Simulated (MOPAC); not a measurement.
**PM7 run of C3H4O2 (methylglyoxal)**

Aim: the vertical ionisation energy of C3H4O2 (methylglyoxal) at PM7, from 2 runs. 

The results are computed with MOPAC 23.2.5.

11 further runs of the same task are left out: 1 that didn't finish, 10 set aside as unsound or not needed.

### 1 The molecule

C3H4O2: 9 atoms, total charge 0, spin state singlet. As SMILES, `CC(=O)C=O`. Geometry: optimised at PM7. This is one conformer, not always the lowest.

Bond lengths: C1–C2 1.488 Å, C2–O3 1.202 Å, C2–C4 1.526 Å, C4–O5 1.202 Å, C1–H6 1.104 Å, C1–H7 1.102 Å, C1–H8 1.099 Å, C4–H9 1.095 Å. Some angles: C1–C2–O3 124.6°, C1–C2–C4 115.8°, O3–C2–C4 119.6°, C2–C4–O5 120.3°, C2–C1–H6 111.0°, C2–C1–H7 111.8°, C2–C1–H8 112.1°, C2–C4–H9 116.8°, O5–C4–H9 122.9°, H6–C1–H7 107.4°.

### 2 Vibrational wavenumbers at PM7

input.mop

```
FORCE THERMO PM7 AUX(PRECISION=9) THREADS=1
C3H4O2

C 0.088956 1 -0.925498 1 -0.731416 1
C 0.457247 1 -0.034057 1 0.401258 1
O 1.211185 1 -0.332776 1 1.288732 1
C -0.183539 1 1.351204 1 0.391970 1
O -1.379917 1 1.465847 1 0.370569 1
H -1.006386 1 -1.036164 1 -0.808786 1
H 0.514076 1 -1.934982 1 -0.612404 1
H 0.442192 1 -0.534812 1 -1.696386 1
H 0.495833 1 2.209586 1 0.410867 1
```

Started as:

```bash
$ mopac input.mop
```

input.out:

```text
MOPAC v23.2.5
PM7 CALCULATION RESULTS
[...]
           Empirical Formula: C3 H4 O2  =     9 atoms
      MOLECULAR POINT GROUP   :   C1
[...]
 DIPOLE           X         Y         Z       TOTAL
 POINT-CHG.    -1.622    -0.606     2.002     2.647
 HYBRID        -0.011     0.057    -0.216     0.223
 SUM           -1.634    -0.549     1.786     2.482
          GRADIENT NORM =   0.09787
[...]
          ZERO POINT ENERGY      38.050 KCAL/MOL
[...]
 FREQUENCY            63.28         C 4 -- O 5         +23.9% (565.2%)      0.0%
[...]
 FREQUENCY            90.94         C 1 -- H 8         +34.3% (599.4%)      0.0%
[...]
 FREQUENCY          2651.75         C 4 -- H 9         +97.2% ( 99.8%)     99.9%
[...]
 FREQUENCY          2658.33         C 1 -- H 6         +67.5% ( 84.8%)     99.7%
[...]
 FREQUENCY          2666.46         C 1 -- H 7         +55.8% ( 77.1%)     98.7%
[...]
 FREQUENCY          2774.61         C 1 -- H 8         +35.8% ( 57.4%)     95.9%
[...]
   TEMP. (K)   PARTITION FUNCTION   H.O.F.    ENTHALPY  HEAT CAPACITY ENTROPY
                                   KCAL/MOL   CAL/MOLE    CAL/K/MOL  CAL/K/MOL
 298.00  VIB.     0.2249D+02                  1888.4185    12.0124    12.5230
         ROT.     0.7778D+05                   888.2803     2.9808    25.3600
         INT.     0.1749D+07                  2776.6988    14.9932    37.8830
         TRA.     0.5914D+27                  1480.4672     4.9680    38.7392
         TOT.                      -67.701    4257.1660    19.9612    76.6222
 200.00  VIB.     0.7688D+01                   896.5876     8.2929     8.5363
         ROT.     0.4277D+05                   596.1613     2.9808    24.1714
[...]
           FORCE CONSTANT IN CARTESIAN COORDINATES (Millidynes/A)
    ATOM   CHEMICAL       X               Y               Z
   NUMBER   SYMBOL  FORCE CONSTANT  FORCE CONSTANT  FORCE CONSTANT
      1       C        7.374854        6.484133        5.925549
      2       C       10.503064       12.517712        3.086114
      3       O        5.353152       10.097815        0.302535
      4       C        4.752653        9.596490        9.761939
      5       O        1.091541        6.872220        7.728640
      6       H        1.235807        1.529130        2.519502
      7       H        1.304149        3.497409        0.575399
      8       H        1.251052        1.045972        2.982257
      9       H        1.772797        0.860899        2.430010
[...]
 * JOB ENDED NORMALLY *
[...]
```

Run time: 0.12 s. Hardware: 1 thread of Arm Neoverse V2, shared host.

### 3 The doublet cation: the energy at PM7

mol.mop

```
PM7 CHARGE=1 1SCF DISP AUX(PRECISION=6) T=10M THREADS=1
C3H4O2 energy

C 0.088956 1 -0.925498 1 -0.731416 1
C 0.457247 1 -0.034057 1 0.401258 1
O 1.211185 1 -0.332776 1 1.288732 1
C -0.183539 1 1.351204 1 0.391970 1
O -1.379917 1 1.465847 1 0.370569 1
H -1.006386 1 -1.036164 1 -0.808786 1
H 0.514076 1 -1.934982 1 -0.612404 1
H 0.442192 1 -0.534812 1 -1.696386 1
H 0.495833 1 2.209586 1 0.410867 1
```

Started as:

```bash
$ mopac mol.mop
```

mol.out:

```text
MOPAC v23.2.5
PM7 CALCULATION RESULTS

 *  PM7        - The PM7 Hamiltonian to be used
 *
 *
 *
 *                 CHARGE ON SYSTEM = +1
 *
 *
 *
 *  1SCF       - DO 1 SCF AND THEN STOP
 *  THREADS=1  - MULTI-THREADING NOT USED
 *  AUX        - OUTPUT AUXILIARY INFORMATION
 *  DISP       - PRINT DISPERSION AND HYDROGEN BOND ENERGIES
PM7 CHARGE=1 1SCF DISP AUX(PRECISION=6) T=10M THREADS=1
 C3H4O2 energy

   ATOM   CHEMICAL          X               Y               Z
  NUMBER   SYMBOL      (ANGSTROMS)     (ANGSTROMS)     (ANGSTROMS)

     1       C          0.08895600  *  -0.92549800  *  -0.73141600  *
     2       C          0.45724700  *  -0.03405700  *   0.40125800  *
     3       O          1.21118500  *  -0.33277600  *   1.28873200  *
     4       C         -0.18353900  *   1.35120400  *   0.39197000  *
     5       O         -1.37991700  *   1.46584700  *   0.37056900  *
     6       H         -1.00638600  *  -1.03616400  *  -0.80878600  *
     7       H          0.51407600  *  -1.93498200  *  -0.61240400  *
     8       H          0.44219200  *  -0.53481200  *  -1.69638600  *
     9       H          0.49583300  *   2.20958600  *   0.41086700  *

          CARTESIAN COORDINATES

    NO.       ATOM           X           Y           Z

     1         C          0.0890     -0.9255     -0.7314
     2         C          0.4572     -0.0341      0.4013
     3         O          1.2112     -0.3328      1.2887
     4         C         -0.1835      1.3512      0.3920
     5         O         -1.3799      1.4658      0.3706
     6         H         -1.0064     -1.0362     -0.8088
     7         H          0.5141     -1.9350     -0.6124
     8         H          0.4422     -0.5348     -1.6964
     9         H          0.4958      2.2096      0.4109

           Empirical Formula: C3 H4 O2  =     9 atoms

      MOLECULAR POINT GROUP   :   C1

          UHF CALCULATION, NO. OF ALPHA ELECTRONS =   14
                           NO. OF BETA  ELECTRONS =   13

 -------------------------------------------------------------------------------
 PM7 CHARGE=1 1SCF DISP AUX(PRECISION=6) T=10M THREADS=1
 C3H4O2 energy

     1SCF WAS SPECIFIED, SO BFGS WAS NOT USED
     SCF FIELD WAS ACHIEVED

                              PM7 CALCULATION

          FINAL HEAT OF FORMATION =        155.49991 KCAL/MOL =     650.61160 KJ/MOL

          TOTAL ENERGY            =     -23127.28754 KCAL/MOL = ELECTRONIC ENERGY + CORE-CORE REPULSION
          ENERGY OF ATOMS         =      23283.07148 KCAL/MOL
                              SUM =        155.78394 KCAL/MOL
          DISPERSION ENERGY       =         -0.28404 KCAL/MOL
                              SUM =        155.49991 KCAL/MOL = FINAL HEAT OF FORMATION

          TOTAL ENERGY            =      -1002.89411 EV
          ELECTRONIC ENERGY       =      -3044.30023 EV
          CORE-CORE REPULSION     =       2041.40612 EV
          COSMO AREA              =        105.38 SQUARE ANGSTROMS
          COSMO VOLUME            =         89.61 CUBIC ANGSTROMS

          IONIZATION POTENTIAL    =         16.986306 EV
          ALPHA SOMO LUMO (EV)    =        -17.188 -7.068
          BETA  SOMO LUMO (EV)    =        -16.986 -9.245
          NO. OF ALPHA ELECTRONS  =         14
          NO. OF BETA  ELECTRONS  =         13
          MOLECULAR WEIGHT        =         72.0634         POINT GROUP:  C1

          MOLECULAR DIMENSIONS (Angstroms)

            Atom       Atom       Distance
            H     9    H     7     4.26906
            O     3    H     8     2.95262
            O     5    O     3     2.14825

          SCF CALCULATIONS        =          1

          WALL-CLOCK TIME         =      0.012 SECONDS
          COMPUTATION TIME        =      0.012 SECONDS

   ATOM   CHEMICAL          X               Y               Z
  NUMBER   SYMBOL      (ANGSTROMS)     (ANGSTROMS)     (ANGSTROMS)

     1       C          0.08895600  *  -0.92549800  *  -0.73141600  *
     2       C          0.45724700  *  -0.03405700  *   0.40125800  *
     3       O          1.21118500  *  -0.33277600  *   1.28873200  *
     4       C         -0.18353900  *   1.35120400  *   0.39197000  *
     5       O         -1.37991700  *   1.46584700  *   0.37056900  *
     6       H         -1.00638600  *  -1.03616400  *  -0.80878600  *
     7       H          0.51407600  *  -1.93498200  *  -0.61240400  *
     8       H          0.44219200  *  -0.53481200  *  -1.69638600  *
     9       H          0.49583300  *   2.20958600  *   0.41086700  *

                             CARTESIAN COORDINATES

   1    C        0.088956000    -0.925498000    -0.731416000
   2    C        0.457247000    -0.034057000     0.401258000
   3    O        1.211185000    -0.332776000     1.288732000
   4    C       -0.183539000     1.351204000     0.391970000
   5    O       -1.379917000     1.465847000     0.370569000
   6    H       -1.006386000    -1.036164000    -0.808786000
   7    H        0.514076000    -1.934982000    -0.612404000
   8    H        0.442192000    -0.534812000    -1.696386000
   9    H        0.495833000     2.209586000     0.410867000

           Empirical Formula: C3 H4 O2  =     9 atoms

      MOLECULAR POINT GROUP   :   C1

          ALPHA EIGENVALUES
 -40.21114 -39.89513 -33.73697 -30.55529 -26.27801 -24.03533 -23.06533 -22.40897
 -21.36822 -20.92880 -19.72074 -19.23871 -18.95302 -17.18771  -7.06788  -6.02674
  -4.37310  -2.93749  -2.88577  -2.45681  -1.79913  -0.31982  -0.19994   0.90372

           BETA EIGENVALUES
 -38.84712 -38.40988 -33.26160 -30.14580 -25.74648 -23.35431 -22.54586 -21.98362
 -21.00815 -20.43511 -19.37156 -19.01845 -16.98631  -9.24483  -6.83649  -5.89976
  -4.20867  -2.71326  -2.48363  -2.06727  -1.56864  -0.31153  -0.17200   0.90665

              NET ATOMIC CHARGES AND DIPOLE CONTRIBUTIONS

  ATOM NO.   TYPE          CHARGE      No. of ELECS.   s-Pop       p-Pop
    1          C          -0.471202        4.4712     1.06711     3.40410
    2          C           0.307097        3.6929     1.18217     2.51074
    3          O           0.005753        5.9942     1.89438     4.09987
    4          C           0.184680        3.8153     1.21508     2.60024
    5          O           0.040753        5.9592     1.89486     4.06439
    6          H           0.222759        0.7772     0.77724
    7          H           0.231455        0.7685     0.76855
    8          H           0.224050        0.7759     0.77595
    9          H           0.254655        0.7453     0.74535
 DIPOLE           X         Y         Z       TOTAL
 POINT-CHG.     0.510     0.953    -1.803     2.103
 HYBRID        -0.111     0.087     0.342     0.370
 SUM            0.400     1.040    -1.461     1.837

          ATOMIC ORBITAL ELECTRON POPULATIONS

     Atom    s        px        py        pz
    1  C   1.06711   1.22065   1.12632   1.05712
    2  C   1.18217   0.77157   0.87000   0.86917
    3  O   1.89438   1.29039   1.47468   1.33479
    4  C   1.21508   0.93977   0.96612   0.69435
    5  O   1.89486   1.21284   1.53596   1.31559
    6  H   0.77724
    7  H   0.76855
    8  H   0.77595
    9  H   0.74535

                    (SZ)    =    0.500000
                    (S**2)  =    0.794329

          ATOMIC ORBITAL SPIN POPULATIONS

    Atom   Total    s     px     py     pz
         Atomic
    1  C  0.0909  0.007  0.004  0.041  0.039
    2  C -0.0513 -0.025 -0.034  0.033 -0.025
    3  O  0.4639  0.011  0.054  0.339  0.060
    4  C -0.0243 -0.027 -0.022  0.076 -0.052
    5  O  0.4581  0.011  0.001  0.394  0.052
    6  H -0.0046 -0.005
    7  H  0.0020  0.002
    8  H -0.0044 -0.004
    9  H  0.0697  0.070

 *                    *
 * JOB ENDED NORMALLY *
 *                    *

 TOTAL JOB TIME:             0.02 SECONDS

 == MOPAC DONE ==
```

Wall time 0.04 s (1 thread of Arm Neoverse V2, shared host).

### 4 Results

Level: PM7.

```
                                          quantity           value
                     run 2, PM7: heat of formation  -67.7 kcal/mol
            run 2, PM7: lowest harmonic wavenumber         63 cm⁻¹
           run 2, PM7: highest harmonic wavenumber       2775 cm⁻¹
                     run 2, PM7: zero-point energy    159.2 kJ/mol
                      doublet cation: total energy    -36.85568 Eh
        doublet cation: HOMO energy (over α and β)       -16.99 eV
        doublet cation: LUMO energy (over α and β)        -9.24 eV
                 doublet cation: dispersion energy    -1.19 kJ/mol
                 doublet cation: heat of formation  155.5 kcal/mol
                              doublet cation: ⟨S²⟩           0.794
vertical ionisation energy (to the doublet cation)        9.679 eV
```

What this shows: Removing an electron at fixed nuclei costs 9.68 eV (223 kcal/mol). All 21 modes (run 2, PM7) are real, so the shape is a minimum at this level.
